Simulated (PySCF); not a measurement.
# H2O: NMR shifts at several levels of theory, part 2 of 2

PySCF 2.14.0. Atoms count from 0. The steps go on from the part before.

## (8) NMR shieldings: LC-wPBE/pcSseg-1

Job settings and geometry (Å):

```
{"job": {"kind": "nmr", "xc": "LC-wPBE", "basis": "pcSseg-1", "pop": false}, "charge": 0, "multiplicity": 1}
O      0.004291     0.378521    -0.002555
H     -0.768585    -0.189524    -0.011120
H      0.775774    -0.191535     0.001121
```

Method: GIAO LC-wPBE/pcSseg-1 NMR shielding, non-relativistic, gas phase.

The program printed:

```text
coarse grid: 2328 points
cycle   1  E = -76.2921393944  dE = -7.957e-02  |g| = 6.132e-01  |ddm| = 1.179e+00
cycle   2  E = -76.3063786478  dE = -1.424e-02  |g| = 5.775e-01  |ddm| = 5.464e-01
cycle   3  E = -76.3574373387  dE = -5.106e-02  |g| = 2.581e-02  |ddm| = 2.530e-01
cycle   4  E = -76.3575487980  dE = -1.115e-04  |g| = 4.839e-03  |ddm| = 1.241e-02
cycle   5  E = -76.3575556945  dE = -6.896e-06  |g| = 3.959e-04  |ddm| = 4.544e-03
final grid: 21952 points
cycle   6  E = -76.3752497744  dE = -9.681e-06  |g| = 9.027e-04  |ddm| = 4.866e-03
cycle   7  E = -76.3752499772  dE = -2.028e-07  |g| = 1.534e-04  |ddm| = 6.354e-04
cycle   8  E = -76.3752499893  dE = -1.206e-08  |g| = 3.190e-05  |ddm| = 2.017e-04
cycle   9  E = -76.3752499899  dE = -5.889e-10  |g| = 8.373e-06  |ddm| = 5.555e-05
converged SCF energy = -76.3752499899

GIAO shielding tensors (ppm)
atom      isotropic    diamagn.    paramagn.     s11        s22        s33       span
  0 O      340.170     384.207     -44.037    316.277    342.125    362.107     45.830
  1 H       30.795      30.925      -0.131     23.551     24.938     43.896     20.345
  2 H       30.794      30.921      -0.127     23.550     24.938     43.894     20.343
```

Run time: 0.3 s. Hardware: 1 thread, shared host.

This run: δ O0 0.0, H1 0.99 ppm (means over like atoms).

## (9) NMR shieldings: HSE06/pcSseg-1

Job settings and geometry (Å):

```
{"job": {"kind": "nmr", "xc": "HSE06", "basis": "pcSseg-1", "pop": false}, "charge": 0, "multiplicity": 1}
O      0.004291     0.378521    -0.002555
H     -0.768585    -0.189524    -0.011120
H      0.775774    -0.191535     0.001121
```

Method: GIAO HSE06/pcSseg-1 NMR shielding, non-relativistic, gas phase.

The program printed:

```text
coarse grid: 2328 points
cycle   1  E = -76.2453910593  dE =  1.328e-02  |g| = 6.763e-01  |ddm| = 1.209e+00
cycle   2  E = -76.1711850578  dE =  7.421e-02  |g| = 9.399e-01  |ddm| = 8.094e-01
cycle   3  E = -76.3247688173  dE = -1.536e-01  |g| = 2.484e-02  |ddm| = 4.932e-01
cycle   4  E = -76.3248761729  dE = -1.074e-04  |g| = 3.531e-03  |ddm| = 1.244e-02
cycle   5  E = -76.3248778477  dE = -1.675e-06  |g| = 4.462e-04  |ddm| = 1.389e-03
final grid: 21952 points
cycle   6  E = -76.3386725220  dE = -8.799e-06  |g| = 1.595e-03  |ddm| = 5.453e-03
cycle   7  E = -76.3386722138  dE =  3.083e-07  |g| = 2.134e-03  |ddm| = 1.712e-03
cycle   8  E = -76.3386729533  dE = -7.395e-07  |g| = 6.344e-05  |ddm| = 1.008e-03
cycle   9  E = -76.3386729539  dE = -6.145e-10  |g| = 9.967e-06  |ddm| = 3.367e-05
converged SCF energy = -76.3386729539

GIAO shielding tensors (ppm)
atom      isotropic    diamagn.    paramagn.     s11        s22        s33       span
  0 O      335.738     384.156     -48.418    310.956    339.840    356.419     45.463
  1 H       30.869      30.795       0.074     23.663     25.099     43.844     20.181
  2 H       30.868      30.790       0.077     23.662     25.099     43.842     20.180
```

Wall time 0.4 s (1 thread, shared host).

In short: δ O0 0.0, H1 0.85 ppm (means over like atoms).

## (10) Nuclear shieldings: revPBE/pcSseg-1

Job settings and geometry (Å):

```
{"job": {"kind": "nmr", "xc": "revPBE", "basis": "pcSseg-1", "pop": false}, "charge": 0, "multiplicity": 1}
O      0.004291     0.378521    -0.002555
H     -0.768585    -0.189524    -0.011120
H      0.775774    -0.191535     0.001121
```

Method: GIAO revPBE/pcSseg-1 NMR shielding, non-relativistic, gas phase.

The program printed:

```text
coarse grid: 2328 points
cycle   1  E = -76.2698788876  dE =  6.005e-02  |g| = 7.564e-01  |ddm| = 1.229e+00
cycle   2  E = -76.0634595993  dE =  2.064e-01  |g| = 1.291e+00  |ddm| = 1.112e+00
cycle   3  E = -76.3690440712  dE = -3.056e-01  |g| = 3.796e-02  |ddm| = 7.709e-01
cycle   4  E = -76.3693219117  dE = -2.778e-04  |g| = 6.447e-03  |ddm| = 2.259e-02
cycle   5  E = -76.3693282034  dE = -6.292e-06  |g| = 9.048e-04  |ddm| = 2.982e-03
final grid: 21952 points
cycle   6  E = -76.3902064912  dE = -9.455e-06  |g| = 6.357e-03  |ddm| = 9.590e-03
cycle   7  E = -76.3901946792  dE =  1.181e-05  |g| = 1.049e-02  |ddm| = 7.926e-03
cycle   8  E = -76.3902126066  dE = -1.793e-05  |g| = 3.502e-04  |ddm| = 5.182e-03
cycle   9  E = -76.3902126303  dE = -2.370e-08  |g| = 6.575e-06  |ddm| = 2.079e-04
cycle  10  E = -76.3902126303  dE = -7.446e-12  |g| = 1.561e-06  |ddm| = 4.532e-06
converged SCF energy = -76.3902126303

GIAO shielding tensors (ppm)
atom      isotropic    diamagn.    paramagn.     s11        s22        s33       span
  0 O      334.015     382.907     -48.892    308.296    342.090    351.659     43.363
  1 H       31.304      31.074       0.230     24.258     25.840     43.814     19.556
  2 H       31.303      31.070       0.233     24.257     25.840     43.812     19.555
```

Run time: 0.3 s. Hardware: 1 thread, shared host.

In short: δ O0 0.0, H1 0.46 ppm (means over like atoms).

## (11) NMR shieldings: OLYP/pcSseg-1

Job settings and geometry (Å):

```
{"job": {"kind": "nmr", "xc": "OLYP", "basis": "pcSseg-1", "pop": false}, "charge": 0, "multiplicity": 1}
O      0.004291     0.378521    -0.002555
H     -0.768585    -0.189524    -0.011120
H      0.775774    -0.191535     0.001121
```

Level: GIAO OLYP/pcSseg-1 NMR shielding, non-relativistic, gas phase.

The program printed:

```text
coarse grid: 2328 points
cycle   1  E = -76.2670681734  dE =  5.974e-02  |g| = 7.589e-01  |ddm| = 1.235e+00
cycle   2  E = -76.0619561147  dE =  2.051e-01  |g| = 1.278e+00  |ddm| = 1.171e+00
cycle   3  E = -76.3687203456  dE = -3.068e-01  |g| = 3.582e-02  |ddm| = 8.170e-01
cycle   4  E = -76.3689766587  dE = -2.563e-04  |g| = 6.464e-03  |ddm| = 2.315e-02
cycle   5  E = -76.3689829373  dE = -6.279e-06  |g| = 8.936e-04  |ddm| = 2.880e-03
final grid: 21952 points
cycle   6  E = -76.3905370490  dE = -8.848e-06  |g| = 9.555e-03  |ddm| = 1.389e-02
cycle   7  E = -76.3905099935  dE =  2.706e-05  |g| = 1.575e-02  |ddm| = 1.219e-02
cycle   8  E = -76.3905513320  dE = -4.134e-05  |g| = 3.448e-04  |ddm| = 8.034e-03
cycle   9  E = -76.3905513555  dE = -2.343e-08  |g| = 8.917e-06  |ddm| = 2.165e-04
cycle  10  E = -76.3905513555  dE = -1.474e-11  |g| = 1.106e-06  |ddm| = 5.832e-06
converged SCF energy = -76.3905513555

GIAO shielding tensors (ppm)
atom      isotropic    diamagn.    paramagn.     s11        s22        s33       span
  0 O      335.995     382.586     -46.591    311.071    346.019    350.893     39.822
  1 H       31.210      31.025       0.185     24.139     25.721     43.769     19.630
  2 H       31.209      31.021       0.188     24.138     25.720     43.767     19.629
```

It took 0.3 s on 1 thread, shared host.

This run: δ O0 0.0, H1 0.53 ppm (means over like atoms).

## (12) NMR shieldings: HCTH407/pcSseg-1

Job settings and geometry (Å):

```
{"job": {"kind": "nmr", "xc": "HCTH407", "basis": "pcSseg-1", "pop": false}, "charge": 0, "multiplicity": 1}
O      0.004291     0.378521    -0.002555
H     -0.768585    -0.189524    -0.011120
H      0.775774    -0.191535     0.001121
```

With the program's defaults for keys left out, this is: GIAO HCTH407/pcSseg-1 NMR shielding, non-relativistic, gas phase.

The program printed:

```text
coarse grid: 2328 points
cycle   1  E = -76.2772377647  dE =  6.381e-02  |g| = 7.929e-01  |ddm| = 1.238e+00
cycle   2  E = -76.0658670185  dE =  2.114e-01  |g| = 1.310e+00  |ddm| = 1.157e+00
cycle   3  E = -76.3873777575  dE = -3.215e-01  |g| = 3.602e-02  |ddm| = 7.960e-01
cycle   4  E = -76.3876363403  dE = -2.586e-04  |g| = 6.348e-03  |ddm| = 2.184e-02
cycle   5  E = -76.3876421975  dE = -5.857e-06  |g| = 9.939e-04  |ddm| = 2.771e-03
final grid: 21952 points
cycle   6  E = -76.4057707582  dE = -1.252e-05  |g| = 2.280e-03  |ddm| = 1.031e-02
cycle   7  E = -76.4057696819  dE =  1.076e-06  |g| = 3.312e-03  |ddm| = 2.597e-03
cycle   8  E = -76.4057714690  dE = -1.787e-06  |g| = 2.994e-04  |ddm| = 1.741e-03
cycle   9  E = -76.4057714853  dE = -1.628e-08  |g| = 1.453e-05  |ddm| = 1.569e-04
cycle  10  E = -76.4057714853  dE = -3.561e-11  |g| = 1.677e-06  |ddm| = 8.629e-06
converged SCF energy = -76.4057714853

GIAO shielding tensors (ppm)
atom      isotropic    diamagn.    paramagn.     s11        s22        s33       span
  0 O      334.161     383.342     -49.181    308.305    341.173    353.004     44.699
  1 H       31.097      30.964       0.132     24.013     25.574     43.703     19.690
  2 H       31.096      30.960       0.136     24.012     25.574     43.701     19.689
```

It took 0.3 s on 1 thread, shared host.

In short: δ O0 0.0, H1 0.57 ppm (means over like atoms).

## (13) NMR shieldings: wB97X/pcSseg-1

Job settings and geometry (Å):

```
{"job": {"kind": "nmr", "xc": "wB97X", "basis": "pcSseg-1", "pop": false}, "charge": 0, "multiplicity": 1}
O      0.004291     0.378521    -0.002555
H     -0.768585    -0.189524    -0.011120
H      0.775774    -0.191535     0.001121
```

Level: GIAO wB97X/pcSseg-1 NMR shielding, non-relativistic, gas phase.

The program printed:

```text
coarse grid: 2328 points
cycle   1  E = -76.3137496172  dE = -7.222e-02  |g| = 6.056e-01  |ddm| = 1.183e+00
cycle   2  E = -76.3246436794  dE = -1.089e-02  |g| = 5.840e-01  |ddm| = 5.490e-01
cycle   3  E = -76.3783868953  dE = -5.374e-02  |g| = 2.454e-02  |ddm| = 2.631e-01
cycle   4  E = -76.3784905185  dE = -1.036e-04  |g| = 4.626e-03  |ddm| = 1.140e-02
cycle   5  E = -76.3784964962  dE = -5.978e-06  |g| = 3.542e-04  |ddm| = 4.199e-03
final grid: 21952 points
cycle   6  E = -76.3945472733  dE = -1.387e-05  |g| = 3.613e-03  |ddm| = 7.649e-03
cycle   7  E = -76.3945476630  dE = -3.896e-07  |g| = 3.426e-03  |ddm| = 3.055e-03
cycle   8  E = -76.3945494811  dE = -1.818e-06  |g| = 1.615e-04  |ddm| = 1.542e-03
cycle   9  E = -76.3945494948  dE = -1.371e-08  |g| = 2.675e-05  |ddm| = 2.921e-04
cycle  10  E = -76.3945494953  dE = -5.231e-10  |g| = 4.938e-06  |ddm| = 6.443e-05
converged SCF energy = -76.3945494953

GIAO shielding tensors (ppm)
atom      isotropic    diamagn.    paramagn.     s11        s22        s33       span
  0 O      337.455     384.251     -46.796    312.812    340.382    359.172     46.360
  1 H       30.868      30.898      -0.030     23.651     25.063     43.889     20.238
  2 H       30.866      30.893      -0.027     23.650     25.062     43.887     20.237
```

Wall time 0.3 s (1 thread, shared host).

Key values: δ O0 0.0, H1 0.94 ppm (means over like atoms).

## (14) Side by side: NMR shifts

Isotropic shieldings (ppm), means over like atoms, with basis size and wall time:

```
               run     H1     O0  functions   time
 mPW1PW91/pcSseg-1  30.88  334.9         27  0.2 s
     WP04/pcSseg-1  30.88  319.3         27  0.2 s
    B97-2/pcSseg-1  30.97  333.2         27  0.2 s
BHandHLYP/pcSseg-1  30.63  336.3         27  0.2 s
CAM-B3LYP/pcSseg-1  30.76  340.2         27  0.3 s
  wB97X-D/pcSseg-1  30.87  334.7         27  0.3 s
  LC-wPBE/pcSseg-1  30.79  340.2         27  0.3 s
    HSE06/pcSseg-1  30.87  335.7         27  0.4 s
   revPBE/pcSseg-1  31.30  334.0         27  0.3 s
     OLYP/pcSseg-1  31.21  336.0         27  0.3 s
  HCTH407/pcSseg-1  31.10  334.2         27  0.3 s
    wB97X/pcSseg-1  30.87  337.5         27  0.3 s
```

## (15) What came out

This closing draws on all 2 parts.

| quantity | value |
| --- | --- |
| ¹H shifts against TMS (mPW1PW91/pcSseg-1, means over atoms taken as alike) | 0.88 ppm |
| shieldings of O (mPW1PW91/pcSseg-1) | O0 334.9 ppm |
| range of the shielding of O0 | 319.3 to 340.2 ppm |

**Reading.** Single values in the summary come from the first run of each kind that ended normally (mPW1PW91/pcSseg-1), which need not be the best level. At mPW1PW91/pcSseg-1: Shielding is most anisotropic at O0 (span 46 ppm, paramagnetic term -49 ppm). Across the 12 runs the shielding of O0 moves most, between 319.3 (WP04/pcSseg-1) and 340.2 ppm (LC-wPBE/pcSseg-1).
